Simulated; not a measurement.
How far each method lies from UCCSDT(Q) for HB–Si–O⁺, quartet

Geometry: that of the HB–Si–O, triplet, kept fixed.

```
atom   x (Å)   y (Å)    z (Å)
   B  0.0000  0.0000   0.9843
  Si  0.0000  0.0000  -0.8153
   O  0.0000  0.0000  -2.3284
   H  0.0000  0.0000   2.1595
```

Basis cc-pVDZ. Correlated methods freeze the noble-gas cores, which leaves 13 electrons in 44 orbitals. Prefix R: restricted or restricted open-shell reference; prefix U: unrestricted.

Full CI isn't at hand for all of this; UCCSDT(Q) serves as the reference, and is uncertain by about the last step of the cluster series. The frozen core follows each run's orbitals, which can shift R against U totals by a few meV.

For open shells CISD is restricted-active-space CI with the open shells as a complete middle space.

```
UHF ⟨S²⟩                          : 3.772
T1 diagnostic (RCCSD)             : 0.0223
largest doubles amplitude (RCCSD) : 0.078
T1 diagnostic (UCCSD)             : 0.0193
```

```csv
level,E − E(RHF) (eV)
UHF,-0.1838
RMP2,-7.0212
UMP2,-7.0079
RCCSD,-7.9764
UCCSD,-7.9796
RCCSD(T),-8.2077
UCCSD(T),-8.2076
```

**Question.** Estimate how far UCCSDT(Q) in cc-pVDZ lies from RCCSD(T). The table doesn't fix it; the size of (T) and the diagnostics are the guide.

**Answer.** UCCSDT(Q) in cc-pVDZ lies 1.54 kcal/mol below RCCSD(T), which is 29 % of the (T) step (-5.33 kcal/mol). The diagnostics give no warning, yet the rest is a sizeable part of (T). The miss exceeds 1 kcal/mol.

The other levels:

| level | E − E(UCCSDT(Q)) (kcal/mol) | share of correlation (%) | wall time |
| --- | --- | --- | --- |
| CISD | 21.73 | 88.61 | 13 s |
| BCCD(T) | 1.54 | 99.19 | 7 s |
| RCCSDT | 0.49 | 99.75 | – |
| UCCSDT | 0.46 | 99.76 | – |
| RCCSDT(Q) | 0.06 | 99.97 | 68 s |

The correlation energy at UCCSDT(Q), counted from RHF, is -8.274 eV. That run took 60 s on 1 thread of Arm Neoverse V2, shared host.

Times hold each run's SCF and search for its determinant on a shared host, so for small cases they say little of a method's own cost; they ran on 1 thread of Arm Neoverse V2.
